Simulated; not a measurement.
Job for the program: R-wB97M-V/def2-TZVPPD on H2S (SMILES S). Files ending in .json are basis or fitting sets from the Basis Set Exchange.

Input:
```yaml
crystal:
  periodic: [false, false, false]
  atoms:
    - {symbol: S, position_ang: [0.43578294, -0.71388923, 2.49962023]}
    - {symbol: H, position_ang: [-0.14233168, 0.09073448, 3.40722642]}
    - {symbol: H, position_ang: [-0.68307724, -1.43966960, 2.33598300]}
basis:
  gaussian:
    orbitals: def2-TZVPPD.json
hamiltonian:
  xc: {name: wB97M-V}
scf: {lower_state_search: off}
```

Output:

```
WARN dft: RAYON_NUM_THREADS=2 ignored (pool sized by the plan → 2); use --threads N
Functional definition: wB97M-V
these checks for a lower state are left out or cut short: stability, starts, cluster_reference, orbital_swaps, neighbouring_geometries, increment
integrals: 0.02 GiB planned
436 factors; their error is unknown
integrals: 0.05 GiB planned
112 factors; integrals over basis functions are off by at most 4.3e-5 eV
mean field: 0.24 GiB planned
mean field evaluation 1: about -10867.1483 eV, gradient 1.0e1 eV
mean field evaluation 2: about -10867.4389 eV, gradient 6.8e0 eV
mean field evaluation 4: about -10867.5307 eV, gradient 2.0e-1 eV
mean field evaluation 8: about -10867.5436 eV, gradient 1.1e-2 eV
mean field evaluation 16: about -10867.5436 eV, gradient 2.4e-6 eV
mean field -10867.54357551 eV, -399.3748601145 hartree, gradient 2.4e-6 eV, S^2 0.000000; 0 other end points of the search recorded, 0 dependent functions left out
reference -10867.54363465 eV, -399.3748622877 hartree; 9, 9 occupied and 76, 76 virtual orbitals, 436 factors
Total energy: -10867.54363465 eV, -399.3748622877 hartree
Checks for a lower state left out: stability, starts, cluster_reference, orbital_swaps, neighbouring_geometries, increment
```

The run converged.

Cost: around 1.5 core-seconds (rough).
